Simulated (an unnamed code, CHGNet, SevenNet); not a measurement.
**SrMoO4 (I4₁/a, No. 88): properties by level of theory**

| level (code) | equilibrium lattice constant a (Å) | lattice parameter c (Å) |
|---|---|---|
| CHGNet 0.3.0 | 5.488 | (withheld) |
| SevenNet-0 | (withheld) | 12.224 |
| r²SCAN (unnamed code) | 5.410 | (withheld) |
| r²SCAN-D4 (unnamed code) | 5.395 | 11.936 |
| r²SCAN+rVV10 (unnamed code) | 5.384 | 11.894 |

Task: Some entries are withheld; supply them.

Result: 
- CHGNet 0.3.0, lattice parameter c (Å): 12.155
- SevenNet-0, equilibrium lattice constant a (Å): 5.482
- r²SCAN (unnamed code), lattice parameter c (Å): 11.991

The unnamed code's density-functional and Hartree–Fock values are scalar-relativistic unless marked +SOC, with PAW data made under PBE.

The computed numbers hold no vibrational or temperature effects.
